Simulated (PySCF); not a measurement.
Match the calculated data to a structure.

All candidates are C5H9S (charge -1).

| technique | computed result |
| --- | --- |
| 1H NMR | chemical shifts (computed TMS as zero) by class: 4.33 (1 H), 4.03 (1 H), 3.61 (1 H), 2.26 (3 H), 1.14 (3 H) ppm [GIAO PBE0/pcSseg-1] |
| NMR, other nuclei | isotropic shieldings of nuclei other than C and H, by class: 459 (1 S) ppm [GIAO PBE0/pcSseg-1] |
| Rotational structure | rotational constants A, B, C: 3.616, 2.168, 1.925 GHz [GFN2-xTB] |
| 13C NMR | chemical shifts (computed TMS as zero) by class: 168.9 (1 C), 95.1 (1 C), 51.4 (1 C), 31.7 (1 C), 20.0 (1 C) ppm [GIAO PBE0/pcSseg-1] |

Electronic properties: PySCF, gas phase, density fitting. Levels stand in brackets. Geometry: GFN2-xTB, one conformer, isolated ion. The HOMO energy is positive, so at this level the finite basis confines the outermost electrons. No diffuse functions stand in pcSseg-1, which bears on an anion's orbital energies. NMR values are class means; diastereotopic atoms form classes of their own.

Question: Which candidate is it?
A. `C=C(C)[C@H](C)[S-]`
B. `[S-]CCC1CC1`
C. `CCC1([S-])CC1`

Answer: A. It is `C=C(C)[C@H](C)[S-]`. Numbering: `[CH2:1]=[C:2]([CH3:3])[C@H:4]([CH3:5])[S-:6]`. 5 carbons fall into 5 classes; from least to most shielded: fully substituted alkene carbon [C2] (168.9 ppm), terminal =CH2 carbon [C1] (95.1 ppm), sp3 carbon bound to sulfur [C4] (51.4 ppm), methyl carbon [C5] (31.7 ppm), allylic carbon [C3] (20.0 ppm). Hydrogen classes from least to most shielded: 1 H on a terminal =CH2 carbon, C1 (4.33 ppm), 1 H on an sp3 carbon bound to sulfur, C4 (4.03 ppm), 1 H on a terminal =CH2 carbon, C1 (3.61 ppm), 3 H on an allylic carbon, C3 (2.26 ppm, a mean of values up to 4.0 ppm apart in this geometry), 3 H on a methyl carbon, C5 (1.14 ppm). The other shieldings belong to: 459 ppm, thiolate sulfur [S6]. The optimised geometry has point group C1 and is an asymmetric top.

The others, at the same levels:
- `CCC1([S-])CC1` fails: it has 4 carbon classes against 5; its computed 13C shifts are 44.6 (1 C), 30.7 (1 C), 23.6 (2 C), 15.2 (1 C) ppm, 1H shifts are 1.27 (3 H), 1.11 (2 H), 0.10 (2 H), -0.04 (2 H) ppm and rotational constant A is 3.278 GHz (against 3.616 GHz).
- `[S-]CCC1CC1` fails: it has 4 carbon classes against 5; its computed 13C shifts are 51.3 (1 C), 37.6 (1 C), 10.9 (1 C), 5.7 (2 C) ppm, 1H shifts are 4.18 (1 H), 3.12 (2 H), 1.27 (2 H), -0.11 (2 H), -0.43 (2 H) ppm and rotational constant A is 6.775 GHz (against 3.616 GHz).

Each candidate is one conformer, not necessarily the lowest. The conformers computed, where there is a choice (atom-mapped SMILES and torsion angles):
- `[CH2:1]=[C:2]([CH3:3])[C@H:4]([CH3:5])[S-:6]`: C1–C2–C4–C5 -130°
- `[CH3:1][CH2:2][C:3]1([S-:4])[CH2:5][CH2:6]1`: C1–C2–C3–S4 64°
- `[S-:1][CH2:2][CH2:3][CH:4]1[CH2:5][CH2:6]1`: S1–C2–C3–C4 60°, C2–C3–C4–C5 169°

Cost: 3 timed runs behind this (PBE0/pcSseg-1 NMR shielding; inputs of 15 atoms) needed 15 to 31 s of wall time each, on one thread of Arm Neoverse V1 (where recorded). Some hosts were shared, so the times are rough.
